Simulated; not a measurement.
**AlFH3P: active-space calculation, by script**

Wanted for AlFH3P: an active-space calculation. SMILES: [F][AlH][PH2].

All numbers are computed with an electronic-structure code, driven from Python. Level of theory: CASSCF/def2-SVP.

**1. Starting point**

Bond lengths: F1–Al2 1.776 Å, Al2–P3 2.310 Å, Al2–H4 1.594 Å, P3–H5 1.439 Å, P3–H6 1.454 Å. Angles: F1–Al2–P3 119.8°, F1–Al2–H4 122.8°, P3–Al2–H4 117.4°, Al2–P3–H5 95.0°, Al2–P3–H6 95.3°, H5–P3–H6 96.2°.

No structure file is read: the coordinates are typed or built in the script.

**2. The script**

Contents of cas.py:

```python
'''Active-space calculation on AlFH3P.'''

from dataclasses import dataclass
import logging
import sys
import warnings

import dft

logging.basicConfig(stream=sys.stdout, format='%(name)s: %(message)s')
logger = logging.getLogger('calc')
logger.setLevel(logging.INFO)


@dataclass(frozen=True)
class RunConfig:
    basis_set: str = 'def2-SVP'


settings = RunConfig()

warnings.simplefilter('ignore', dft.DeckWarning)

geometry_ang = [
    ('F', (-1.7889, -1.0726, 0.9272)),
    ('Al', (-0.4844, -0.8267, -0.2522)),
    ('P', (1.2594, 0.6032, 0.247)),
    ('H', (-0.4262, -1.5941, -1.6478)),
    ('H', (0.8772, 1.6081, -0.7102)),
    ('H', (0.6049, 1.2181, 1.3899)),
]
mol = dft.Crystal.molecule()
for symbol, xyz in geometry_ang:
    mol = mol.atom(symbol, xyz)

job = mol.calculation()
job = job.basis(gaussian=settings.basis_set)
job = job.correlation(active_electrons=4, active_orbitals=4)
for method in [None]:
    rep = (job if method is None else job.correlation(method)).run().report
    space = rep['configurations']
    state = space['states'][0]
    print(method or 'casscf', f'total {rep["free_energy_ev"] / 27.211386246:.6f} Ha, active-space state {state["energy"]["hartree"]:.6f} Ha, mean field {rep["reference_energy_ev"] / 27.211386246:.6f} Ha')
    print('  determinants', state['n_determinants'], ' natural occupations', [round(n, 3) for n in space['natural_occupations']])
print('effectively unpaired electrons, sum of min(n, 2 - n):', round(sum(min(n, 2 - n) for n in space['natural_occupations']), 3))
```

**3. Launch**

On the command line:

```sh
$ python cas.py
```

Standard output:

```text
casscf total -683.694951 Ha, active-space state -683.694951 Ha, mean field -683.643664 Ha
  determinants 36  natural occupations [1.983, 1.98, 0.02, 0.017]
effectively unpaired electrons, sum of min(n, 2 - n): 0.073
```

Run time: 8 s. Hardware: 1 thread of Arm Neoverse V1, shared host; peak memory 0.18 GiB.

**4. Size and end state of the run**

From the engine's report, whether the script printed it or not:

```
             item         value
SCF cycles in all            14
         orbitals            65
total energy (eV)  -18604.28738
```

**5. Results**

```
           quantity                     value
       total energy            -18604.2874 eV
natural occupations  1.983, 1.98, 0.02, 0.017
```

**Reading.** The natural occupations stay near whole numbers, so one determinant describes the state well. The geometry is a force-field or estimated start, not a minimum of this method, and the basis set is short of its limit. The active space starts as a window about the frontier orbitals and is then optimised, not chosen by chemistry.
